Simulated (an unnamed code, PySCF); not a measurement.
Breaking the O1–F2 bond in FHO (SMILES OF) (multiplicity 1 held, fragments rigid). Energies count from the point at 1.429 Å.
Geometry at that point (charge 0, multiplicity 1):
```csv
atom,x (Å),y (Å),z (Å)
O,-0.5921,0.3893,0.0000
F,0.6581,-0.3037,0.0000
H,-1.1856,-0.3812,0.0000
```

Restricted levels (R-, RO-) in cc, def2 and unpolarised 6-31G sets keep to the state of the molecule at rest. Unrestricted levels (U-) break spin symmetry where that is lower. Left out are points that failed, MP2 points that dive below the minimum, coupled-cluster points behind a jump of the amplitudes or a sharp parting from full CI or MRCI, small-basis points behind a change of solution, and semi-empirical points at long bonds. Curves can end on different states.

Frozen-core correlation. Rows in 6-31G* carry no dispersion term and start afresh at each structure (6-31G* with six Cartesian d functions).

The values were computed with the unnamed code; PySCF for 6-31G* rows. Values without a source in brackets are computed.

Energies in kcal/mol.

```tsv
R (Å)	R-HF/6-31G*	U-B3LYP/cc-pVTZ	R-wB97X-V/cc-pVTZ	U-MP2/cc-pVTZ	R-CCSD(T)/cc-pVTZ
1.144	46.9	56.9	53.7	55.3	56.8
1.286	4.1	10.5	8.5	9.6	10.5
1.429	0.0	0.0	0.0	0.0	0.0
1.572	12.8	6.0	8.3	35.7	4.7
1.715	32.3	18.8	23.3	47.1	14.4
1.930	63.7	34.2	48.7	51.6	28.0
2.144	92.5	41.1	71.9	52.6	34.5
2.502	131.1	45.8	101.9	53.2	28.9
2.859	159.2	48.1	122.6	53.2	13.4
3.288	181.6	49.4	139.2	53.5	-2.3
3.859	left out	50.1	152.8	53.8	-12.3
4.574	left out	50.3	162.3	54.0	-15.2
```

Doubts at one or more of the structures used: a restricted determinant that unrestricted orbitals would lower (R-HF/6-31G*, R-wB97X-V/cc-pVTZ, R-CCSD(T)/cc-pVTZ); a spin-contaminated determinant (U-B3LYP/cc-pVTZ, U-MP2/cc-pVTZ); other coupled-cluster roots lie near (R-CCSD(T)/cc-pVTZ); T1 above 0.05 (R-CCSD(T)/cc-pVTZ).
